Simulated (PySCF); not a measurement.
C$_{2}$H$_{8}$N, charge +2, quartet, geometry from GFN2-xTB of the parent state (a state made from the parent by changing its charge; the spin is typed, not shown lowest).

PySCF was given this input:
```python
from pyscf import gto, scf, dft

mol = gto.M(
    atom='''
C    -0.02333821   -0.27178422    1.23058526
N     0.03459018    0.54534707    0.00080941
C    -0.01095720   -0.26891545   -1.23138777
H     0.81917921   -0.96023702    1.25829085
H     0.01259112    0.36354745    2.11314052
H    -0.94632669   -0.84824181    1.24954279
H     0.89993071    1.10048027    0.00580798
H     0.83180433   -0.95731169   -1.25222260
H     0.03383921    0.36847078   -2.11205406
H    -0.93370156   -0.84531649   -1.26097066
H    -0.75367517    1.20537707   -0.00238562
''',
    basis='sto-3g',
    charge=2,
    spin=3,
    verbose=4,
)

mf = dft.UKS(mol)
mf.xc = 'pbe'
mf.kernel()
```

Q: What does this run give for the HOMO energy, total energy, Mulliken (on the basis functions themselves) charges in atom order, number of basis functions, <S^2>?

A: 
```json
{
 "HOMO energy": "-8.23 eV",
 "total_energy": "-132.5237 Eh",
 "Mulliken (on the basis functions themselves) charges in atom order": "C1 -0.15, N2 -0.22, C3 -0.15, H4 0.28, H5 0.33, H6 0.28, H7 0.37, H8 0.28, H9 0.33, H10 0.28, H11 0.37",
 "number_of_basis_functions": "23",
 "<S^2>": "3.751"
}
```

These values belong to the state on which the SCF converged, which isn't shown to be the lowest.
